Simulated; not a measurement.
# CH2LiO (charge +1): molecular dynamics, part 2 of 2

The plan is to follow the two partners and see whether they stay together, part or react. The start is relaxed first. Runs: 40 steps of 3 fs under a Langevin thermostat at 700 K; 40 steps of 2.5 fs at constant energy, with velocities drawn for 400 K; 100 steps of 0.5 fs at constant energy, with velocities drawn for 500 K. SMILES of the start: [Li+].C=O.

RHF/6-31G*.

## Step 8: Positions and forces

Positions (Å) and forces (eV/Å):

```xyz
5
time_fs=12.5 T=239 dE=0.0696
Li   -0.479   -0.073   -2.253   -0.182   -0.011   -0.870
C     0.137   -0.020    0.593   -0.559    0.237   -1.465
O    -0.143    0.043   -0.587    0.224   -0.099    1.468
H    -0.650    0.072    1.324    0.112   -0.043    0.315
H     1.162   -0.150    0.861    0.405   -0.085    0.552
5
time_fs=25.0 T=279 dE=0.0967
Li   -0.476   -0.117   -2.323   -0.022    0.064   -0.106
C     0.150   -0.038    0.594   -0.619   -0.048    1.339
O    -0.157    0.084   -0.569    0.443   -0.244    0.896
H    -0.625    0.016    1.422    0.990    0.008   -1.381
H     1.187   -0.222    0.952   -0.792    0.219   -0.748
5
time_fs=37.5 T=157 dE=0.1413
Li   -0.478   -0.147   -2.414    0.093    0.159    0.555
C     0.146   -0.051    0.607    1.322    0.047   -0.382
O    -0.158    0.108   -0.530   -0.863   -0.064   -2.088
H    -0.539    0.004    1.382   -1.494    0.102    1.450
H     1.163   -0.230    0.845    0.943   -0.244    0.466
5
time_fs=50.0 T=235 dE=0.0901
Li   -0.463   -0.145   -2.401    0.072    0.144    0.457
C     0.167   -0.048    0.602   -0.857   -0.142    1.245
O    -0.178    0.107   -0.537    0.279   -0.224   -0.670
H    -0.610    0.021    1.407    1.079   -0.018   -0.714
H     1.202   -0.287    0.895   -0.573    0.239   -0.318
5
time_fs=62.5 T=249 dE=0.0925
Li   -0.434   -0.114   -2.300   -0.079    0.026   -0.407
C     0.152   -0.040    0.596    1.754    0.051   -1.948
O    -0.187    0.082   -0.574    0.183   -0.304    2.428
H    -0.496    0.097    1.435   -0.702    0.079    0.103
H     1.222   -0.269    0.825   -1.156    0.149   -0.176
5
time_fs=75.0 T=183 dE=0.1190
Li   -0.420   -0.073   -2.270   -0.125   -0.008   -0.724
C     0.178   -0.017    0.577   -2.788    0.385   -0.478
O    -0.203    0.043   -0.565    0.626   -0.055    0.141
H    -0.584    0.181    1.321    0.571    0.011    0.535
H     1.151   -0.288    0.820    1.716   -0.333    0.526
5
time_fs=87.5 T=215 dE=0.1127
Li   -0.429   -0.034   -2.372   -0.002   -0.005    0.206
C     0.156    0.003    0.592    2.948   -0.248    1.856
O    -0.197    0.002   -0.542   -0.918    0.076   -1.179
H    -0.443    0.305    1.456   -0.305   -0.134   -0.608
H     1.236   -0.277    0.838   -1.722    0.311   -0.276
5
time_fs=100.0 T=152 dE=0.1524
Li   -0.441    0.004   -2.444    0.054   -0.050    0.604
C     0.191    0.025    0.609   -2.999    0.525   -0.202
O    -0.208   -0.035   -0.525    0.621    0.013   -0.737
H    -0.493    0.363    1.372   -0.045    0.208    0.202
H     1.117   -0.273    0.947    2.370   -0.696    0.133
```

Reading of run 2. The temperature starts at 400 K and averages 219 K in the second half, where it ranges from 133 to 325 K; a mean near half the start is what vibrations about a minimum give, since they share energy equally between motion and strain. The total energy strays from its start by at most 12.78 meV/atom, 77 % of the mean kinetic energy, which is poor: the step of 2.5 fs is too long for the fastest motion. The bonds all hold.

## Step 9: Run 3

100 steps of 0.5 fs at constant energy, with velocities drawn for 500 K, from the relaxed start.

The input, input.yaml:

```yaml
crystal:
  periodic: [false, false, false]
  atoms:
    - { symbol: Li, position_ang: [-0.51253, -0.027284, -2.331148] }
    - { symbol: C, position_ang: [0.133134, 0.007159, 0.605341] }
    - { symbol: O, position_ang: [-0.125391, -0.003472, -0.569351] }
    - { symbol: H, position_ang: [-0.64958, 0.125738, 1.345012] }
    - { symbol: H, position_ang: [1.154367, -0.102142, 0.950246] }
total_charge: 1
basis:
  gaussian: { orbitals: "6-31G*" }
hamiltonian:
  xc: hf
md:
  timestep: 0.5
  n_steps: 100
  ensemble: nve
  temperature: 500.0
  initial_velocities: maxwell_boltzmann
  seed: 765362
scf:
  lower_state_search: "off"
```

Started as:

```bash
> dft run input.yaml --threads 1 --pin off --max-ram 2048MiB --backend cpu --events-out ev --progress --plain --runs-dir out
```

The log of the run, cut to the lines that bear on the results:

```text
Warning: RAYON_NUM_THREADS=1 ignored (pool sized by the plan → 1); use --threads N
[...]
Functional definition: HF
[...]
521 factors; integrals over basis functions are off by at most 4.3e-4 eV
[...]
mean field -3297.10908304 eV, -121.1665239410 hartree, gradient 1.8e-6 eV, S^2 0.000000; 0 other end points of the search recorded, 0 dependent functions left out
[...]
reference -3297.10908304 eV, -121.1665239410 hartree; 9, 9 occupied and 40, 40 virtual orbitals, 521 factors
md step     0: t =     0.00 fs  T =   500.0 K  F+E_penalty+E_count = -3297.10908304 eV  E_kin = 0.193890 eV  conserved = -3296.91519304 eV  (19 SCF iters)
[...]
md step    12: t =     6.00 fs  T =   284.9 K  F+E_penalty+E_count = -3297.02505325 eV  E_kin = 0.110490 eV  conserved = -3296.91456332 eV  (18 SCF iters)
[...]
md step    24: t =    12.00 fs  T =   209.7 K  F+E_penalty+E_count = -3296.99470528 eV  E_kin = 0.081328 eV  conserved = -3296.91337704 eV  (15 SCF iters)
[...]
md step    36: t =    18.00 fs  T =   228.9 K  F+E_penalty+E_count = -3297.00208849 eV  E_kin = 0.088767 eV  conserved = -3296.91332190 eV  (18 SCF iters)
[...]
md step    48: t =    24.00 fs  T =   277.7 K  F+E_penalty+E_count = -3297.02158935 eV  E_kin = 0.107691 eV  conserved = -3296.91389884 eV  (18 SCF iters)
md step    49: t =    24.50 fs  T =   341.1 K  F+E_penalty+E_count = -3297.04657252 eV  E_kin = 0.132278 eV  conserved = -3296.91429434 eV  (18 SCF iters)
```

## Step 10: The output, continued: dynamics from the start

The log, continued, cut to the lines that bear on the results:

```text
md step    50: t =    25.00 fs  T =   390.7 K  F+E_penalty+E_count = -3297.06618212 eV  E_kin = 0.151519 eV  conserved = -3296.91466301 eV  (18 SCF iters)
[...]
md step    62: t =    31.00 fs  T =   167.4 K  F+E_penalty+E_count = -3296.97881435 eV  E_kin = 0.064913 eV  conserved = -3296.91390149 eV  (18 SCF iters)
[...]
md step    74: t =    37.00 fs  T =   219.0 K  F+E_penalty+E_count = -3296.99871976 eV  E_kin = 0.084917 eV  conserved = -3296.91380289 eV  (19 SCF iters)
[...]
md step    86: t =    43.00 fs  T =   215.7 K  F+E_penalty+E_count = -3296.99755807 eV  E_kin = 0.083631 eV  conserved = -3296.91392715 eV  (18 SCF iters)
[...]
md step    98: t =    49.00 fs  T =   252.2 K  F+E_penalty+E_count = -3297.01183654 eV  E_kin = 0.097787 eV  conserved = -3296.91404925 eV  (19 SCF iters)
[...]
md step    99: t =    49.50 fs  T =   291.9 K  F+E_penalty+E_count = -3297.02744530 eV  E_kin = 0.113178 eV  conserved = -3296.91426758 eV  (19 SCF iters)
[...]
md step   100: t =    50.00 fs  T =   320.2 K  F+E_penalty+E_count = -3297.03852454 eV  E_kin = 0.124153 eV  conserved = -3296.91437118 eV  (19 SCF iters)
Total energy: -3297.03852454 eV, -121.1639309639 hartree
Atom 0 at    -0.585081     0.110648    -2.296092 Å, force     0.017178    -0.119573     0.023017 eV/Å
Atom 1 at     0.092520     0.082604     0.589017 Å, force    -0.258681    -0.076957     0.856909 eV/Å
Atom 2 at    -0.052522    -0.140277    -0.571855 Å, force    -0.419549     0.137068    -1.255107 eV/Å
Atom 3 at    -0.715401     0.327141     1.255449 Å, force    -0.501266     0.124935    -0.053647 eV/Å
Atom 4 at     1.047064     0.019191     1.032702 Å, force     1.162318    -0.065473     0.428828 eV/Å
Dipole moment:    -0.354223     0.236662    -0.997807 e Å
Checks for a lower state left out: stability, starts, cluster_reference, orbital_swaps, neighbouring_geometries, increment
```

Wall time 25 s (1 thread of Arm Neoverse V2, shared host); peak memory 0.073 GiB.

## Step 11: The trajectory

One step in 4; energies are changes from step 0:

```csv
time (fs),T (K),potential energy change (meV/atom),total energy change (meV/atom)
0.0,500,0.0,0.00
2.0,263,18.7,0.34
4.0,200,23.6,0.31
6.0,285,16.8,0.13
8.0,256,19.3,0.38
10.0,444,4.3,0.02
12.0,210,22.9,0.36
14.0,228,21.4,0.30
16.0,374,9.9,0.07
18.0,229,21.4,0.37
20.0,280,17.2,0.12
22.0,151,27.5,0.36
24.0,278,17.5,0.26
26.0,399,7.9,0.07
28.0,185,24.8,0.36
30.0,181,25.0,0.20
32.0,164,26.4,0.31
34.0,278,17.4,0.23
36.0,312,14.7,0.15
38.0,149,27.6,0.36
40.0,196,23.8,0.21
42.0,212,22.6,0.26
44.0,220,21.9,0.24
46.0,188,24.5,0.23
48.0,176,25.4,0.32
50.0,320,14.1,0.16
```

time (fs), T (K) and a bar:
```
      0.0        500 ##############################
      2.0        263 #########
      4.5        238 #######
      6.5        259 #########
      8.5        317 ##############
     11.0        351 #################
     13.0        156 
     15.0        344 ################
     17.5        247 ########
     19.5        282 ###########
     21.5        177 ##
     24.0        278 ###########
     26.0        399 #####################
     28.5        168 #
     30.5        176 ##
     32.5        178 ##
     35.0        334 ###############
     37.0        219 #####
     39.0        159 
     41.5        211 #####
     43.5        218 #####
     45.5        204 ####
     48.0        176 ##
     50.0        320 ##############
```

## Step 12: Frames from the trajectory

Positions (Å) and forces (eV/Å):

```xyz
5
time_fs=6.0 T=285 dE=0.0840
Li   -0.521    0.001   -2.322   -0.024   -0.017   -0.091
C     0.124    0.033    0.622    0.981   -1.043   -3.138
O    -0.115   -0.034   -0.582   -0.029    0.428    2.145
H    -0.659    0.125    1.335   -0.439    0.294    0.559
H     1.170   -0.109    0.899   -0.489    0.338    0.524
5
time_fs=12.5 T=167 dE=0.1312
Li   -0.531    0.030   -2.316   -0.013   -0.046   -0.050
C     0.125    0.036    0.582   -0.961    0.534    4.633
O    -0.106   -0.060   -0.563   -0.477   -0.132   -2.781
H    -0.691    0.201    1.370    1.079   -0.273   -1.496
H     1.116   -0.023    1.007    0.372   -0.082   -0.306
5
time_fs=19.0 T=263 dE=0.0929
Li   -0.541    0.057   -2.314   -0.011   -0.067   -0.079
C     0.127    0.045    0.616   -0.032    0.171   -3.030
O    -0.104   -0.086   -0.583    0.822    0.104    1.942
H    -0.689    0.252    1.238   -0.961    0.066    1.238
H     1.125    0.040    1.019    0.182   -0.275   -0.072
5
time_fs=25.0 T=391 dE=0.0429
Li   -0.552    0.079   -2.315    0.009   -0.089    0.018
C     0.114    0.064    0.606    0.044   -0.151   -0.396
O    -0.088   -0.108   -0.575   -0.001    0.286    0.489
H    -0.732    0.259    1.282    0.676   -0.113   -0.206
H     1.148    0.017    0.977   -0.728    0.067    0.096
5
time_fs=31.0 T=167 dE=0.1303
Li   -0.562    0.095   -2.316    0.026   -0.114    0.094
C     0.101    0.079    0.583   -0.110   -0.204    3.460
O    -0.073   -0.125   -0.562   -0.960    0.076   -2.786
H    -0.685    0.252    1.346    0.139    0.082   -1.035
H     1.081    0.006    0.992    0.905    0.160    0.267
5
time_fs=37.5 T=175 dE=0.1279
Li   -0.571    0.107   -2.312    0.018   -0.112    0.028
C     0.107    0.082    0.620    1.066   -0.890   -3.877
O    -0.074   -0.138   -0.587    0.514    0.737    2.882
H    -0.711    0.298    1.229   -1.202    0.313    1.096
H     1.115    0.055    1.038   -0.397   -0.048   -0.130
5
time_fs=44.0 T=220 dE=0.1097
Li   -0.579    0.113   -2.305    0.037   -0.131    0.079
C     0.108    0.070    0.589   -0.850    1.236    2.182
O    -0.066   -0.138   -0.566    0.247   -0.317   -1.719
H    -0.786    0.355    1.199    1.135   -0.479   -0.170
H     1.102    0.085    1.064   -0.569   -0.309   -0.372
5
time_fs=50.0 T=320 dE=0.0706
Li   -0.585    0.111   -2.296    0.017   -0.120    0.023
C     0.092    0.083    0.589   -0.259   -0.077    0.857
O    -0.052   -0.140   -0.572   -0.419    0.137   -1.255
H    -0.715    0.327    1.255   -0.501    0.125   -0.054
H     1.047    0.019    1.033    1.162   -0.066    0.429
```

On run 3: The temperature starts at 500 K and averages 227 K in the second half, where it ranges from 145 to 413 K; a mean near half the start is what vibrations about a minimum give, since they share energy equally between motion and strain. The total energy strays from its start by at most 0.41 meV/atom, 2.1 % of the mean kinetic energy, fair for a step of 0.5 fs. No bond forms or breaks.

## Step 13: Summary of results

The summary covers parts 1 to 2.

| quantity | value |
| --- | --- |
| relaxation of the start | 4 moves, 0.029 eV lower |
| run 1: length | 40 steps of 3 fs |
| run 1: temperature, first and last step | 560 and 534 K |
| run 1: temperature, second half | mean 827 K, from 446 to 1240 K |
| run 1: potential energy, second half | +2052 meV/atom from this run's first step |
| run 1: bonds formed or broken | 1 |
| run 2: length | 40 steps of 2.5 fs |
| run 2: temperature, first and last step | 400 and 152 K |
| run 2: temperature, second half | mean 219 K, from 133 to 325 K |
| run 2: potential energy, second half | +22 meV/atom from this run's first step |
| run 2: largest change of the total energy | 12.78 meV/atom |
| run 2: bonds formed or broken | 0 |
| run 3: length | 100 steps of 0.5 fs |
| run 3: temperature, first and last step | 500 and 320 K |
| run 3: temperature, second half | mean 227 K, from 145 to 413 K |
| run 3: potential energy, second half | +21 meV/atom from this run's first step |
| run 3: largest change of the total energy | 0.41 meV/atom |
| run 3: bonds formed or broken | 0 |

What this shows: Mean temperatures of the second halves: none that means anything (unstable run), 219 K, 227 K. Bonds changed in run 1 (an artefact of the unstable or too long step). In the last run: no bond forms or breaks. 50 fs on 5 atoms is far too short and small for converged averages. The nuclei move classically, without zero-point motion, which matters most for hydrogen.
